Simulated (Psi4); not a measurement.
**CH3BO (Borane carbonyl) at M06-L/def2-TZVP**

What is the vertical singlet–triplet gap of CH3BO (Borane carbonyl) at M06-L/def2-TZVP? 

The results are computed with Psi4 1.11.

1 further run of the same task is left out (set aside as unsound or not needed). Runs told in other sessions of the task aren't counted.

## Step 1: The molecule

CH3BO: 6 atoms, total charge 0, spin state singlet. As SMILES, `[BH3-]C#[O+]`. Geometry: relaxed at PBE0-D4/def2-TZVP.

Bond lengths: B1–C2 1.512 Å, C2–O3 1.127 Å, B1–H4 1.209 Å, B1–H5 1.209 Å, B1–H6 1.209 Å. Angles: B1–C2–O3 179.9°, C2–B1–H4 104.6°, C2–B1–H5 104.5°, C2–B1–H6 104.5°, H4–B1–H5 113.9°, H4–B1–H6 113.9°, H5–B1–H6 113.9°.

## Step 2: Energy and gradient at M06-L/def2-TZVP

The input, input.in:

```
memory 2.2 GB

molecule m {
  0 1
  B     -0.51997704     0.79317475    -0.37777515
  C      0.93386486    -1.42802824     0.67888411
  O      2.01883221    -3.08240787     1.46703219
  H     -2.71580100     0.22999857    -0.09509102
  H      0.13141155     0.91674394    -2.56398041
  H      0.15166942     2.57048106     0.89093028
  units au
  symmetry c1
  no_reorient
  no_com
}

set puream true
set e_convergence 1e-09
set d_convergence 1e-08
set scf_type pk
set dft_radial_points 99
set dft_spherical_points 590

result = gradient("m06-l/def2-TZVP")
print_variables()
```

Launch:

```
$ psi4 input.in input.out -n 1
```

input.out:

```text
[...]
  Running in c1 symmetry.
[...]
  Nuclear repulsion =   56.830250529776478
[...]
  Multiplicity = 1
[...]
  Nalpha       = 11
  Nbeta        = 11
[...]
    Number of basis functions: 111
[...]
   @RKS iter   1:  -139.80180236613805   -4.41088e-01   5.55722e-03 ADIIS/DIIS
[...]
   @RKS iter  12:  -140.01552045879299   -1.30740e-12   4.07800e-09 DIIS
[...]
    Orbital Energies [Eh]
    ---------------------
    Doubly Occupied:
       1A    -19.089977     2A    -10.203149     3A     -6.600603
       4A     -1.155694     5A     -0.621155     6A     -0.520888
       7A     -0.473427     8A     -0.473423     9A     -0.366676
      10A     -0.311742    11A     -0.311730
[...]
  @RKS Final Energy:  -140.01552045879299
   => Energetics <=
    Nuclear Repulsion Energy =             56.8302505297764782
    One-Electron Energy =                -300.9575998573202469
    Two-Electron Energy =                 123.2508695055548458
    DFT Exchange-Correlation Energy =     -19.1390406368040971
    Empirical Dispersion Energy =           0.0000000000000000
    VV10 Nonlocal Energy =                  0.0000000000000000
    Total Energy =                       -140.0155204587929916
[...]
 Multipole Moments:
 ------------------------------------------------------------------------------------
     Multipole            Electronic (a.u.)      Nuclear  (a.u.)        Total (a.u.)
 ------------------------------------------------------------------------------------
 L = 1.  Multiply by 2.5417464519 to convert [e a0] to [Debye]
 Dipole X            :        -16.4345986           16.7212416            0.2866431
 Dipole Y            :         25.1061697          -25.5443351           -0.4381654
 Dipole Z            :        -11.9441828           12.1525453            0.2083625
 Magnitude           :                                                    0.5635318
[...]
  -Total Gradient:
     Atom            X                  Y                   Z
    ------   -----------------  -----------------  -----------------
       1       -0.000982988562     0.001477922499    -0.000711664686
       2        0.007385447251    -0.011269636177     0.005368353360
       3       -0.005921046168     0.009055243006    -0.004305365879
       4       -0.002590526825    -0.001029622169     0.000503270614
       5        0.001043082806    -0.000162709871    -0.002626672476
       6        0.001069498403     0.001923479316     0.001777358017
[...]
```

It took 66 s on 1 thread of AMD EPYC 7R43 (Zen 3), shared host; peak memory 0.91 GiB.

## Step 3: The triplet: a single-point energy at UM06-L/def2-TZVP

The input, job.dat:

```
memory 2.2 GB

molecule {
  0 3
  B     -0.275160     0.419730    -0.199910
  C      0.494180    -0.755680     0.359250
  O      1.068320    -1.631140     0.776320
  H     -1.437140     0.121710    -0.050320
  H      0.069540     0.485120    -1.356800
  H      0.080260     1.360240     0.471460
  symmetry c1
}

set {
  basis                def2-TZVP
  reference            uks
  puream               true
  e_convergence        1e-09
  d_convergence        1e-08
  scf_type             pk
  dft_radial_points    99
  dft_spherical_points 590
  maxiter              100
}

e, wfn = energy('m06-l', return_wfn=True)
oeprop(wfn, 'QUADRUPOLE', 'LOWDIN_CHARGES', 'WIBERG_LOWDIN_INDICES')
print_variables()
```

Launch:

```
$ psi4 -n 1 job.dat job.out
```

job.out:

```text
[...]
  Running in c1 symmetry.
[...]
  Nuclear repulsion =   56.830250486033535
[...]
  Multiplicity = 3
[...]
  Nalpha       = 12
  Nbeta        = 10
[...]
    Number of basis functions: 111
[...]
   @UKS iter   1:  -139.56762639239938   -2.06912e-01   5.48666e-03 ADIIS/DIIS
[...]
   @UKS iter  27:  -139.78061037834811   -1.06866e-11   6.03923e-09 DIIS
[...]
   @S^2 Observed:                2.009253072E+00
[...]
    Orbital Energies [Eh]
    ---------------------
    Alpha Occupied:
       1A    -19.024553     2A    -10.092172     3A     -6.658534
       4A     -1.103298     5A     -0.619188     6A     -0.493779
       7A     -0.448945     8A     -0.424364     9A     -0.400806
      10A     -0.374848    11A     -0.346546    12A     -0.075120
    Alpha Virtual:
      13A     -0.043139    14A      0.043817    15A      0.080961
      16A      0.096062    17A      0.100374    18A      0.129626
      19A      0.134652    20A      0.147161    21A      0.216527
      22A      0.275598    23A      0.277464    24A      0.280145
      25A      0.321708    26A      0.400940    27A      0.404994
[...]
  @UKS Final Energy:  -139.78061037834811
   => Energetics <=
    Nuclear Repulsion Energy =             56.8302504860335347
    One-Electron Energy =                -301.3207419301736536
    Two-Electron Energy =                 123.8790643709486403
    DFT Exchange-Correlation Energy =     -19.1691833051566363
    Empirical Dispersion Energy =           0.0000000000000000
    VV10 Nonlocal Energy =                  0.0000000000000000
    Total Energy =                       -139.7806103783481149
  UHF NO Occupations:
  HONO-2 :   10  A 1.9978651
  HONO-1 :   11  A 1.0000000
[...]
 Multipole Moments:
 ------------------------------------------------------------------------------------
     Multipole            Electronic (a.u.)      Nuclear  (a.u.)        Total (a.u.)
 ------------------------------------------------------------------------------------
 L = 1.  Multiply by 2.5417464519 to convert [e a0] to [Debye]
 Dipole X            :          1.3221516           -1.7680871           -0.4459355
 Dipole Y            :         -2.3605958            2.7021024            0.3415067
 Dipole Z            :          1.1223738           -1.2851222           -0.1627484
 Magnitude           :                                                    0.5847840
 L = 2.  Multiply by 1.3450342976 to convert [e a0^2] to [Debye ang]
 Quadrupole XX       :        -47.1418979           34.0388274          -13.1030705
 Quadrupole XY       :         41.2663070          -40.7629115            0.5033955
[...]
```

Wall time 3.4 min (1 thread of AMD EPYC 7R43 (Zen 3), shared host); peak memory 0.92 GiB.

## Step 4: What came out

Level: M06-L/def2-TZVP.

| quantity | value |
| --- | --- |
| singlet: total energy | -140.01552 Eh |
| singlet: dipole moment | 1.43 D |
| singlet: HOMO energy | -8.48 eV |
| singlet: LUMO energy | -2.08 eV |
| singlet: HOMO–LUMO gap | 6.40 eV |
| singlet: largest force on an atom | 0.746 eV/Å |
| triplet: total energy | -139.78061 Eh |
| triplet: dipole moment | 1.49 D |
| triplet: HOMO energy (highest over α and β) | -2.04 eV |
| triplet: ⟨S²⟩ | 2.009 |
| vertical energy of the triplet above the singlet | 6.392 eV |

In words: At this shape the triplet lies 6.39 eV (617 kJ/mol) above the singlet. The largest force (singlet) is 0.75 eV/Å: the shape isn't a stationary point for this species at this level. With no_com the log's rotational constants are taken about the origin, not the centre of mass, so they aren't the molecule's.
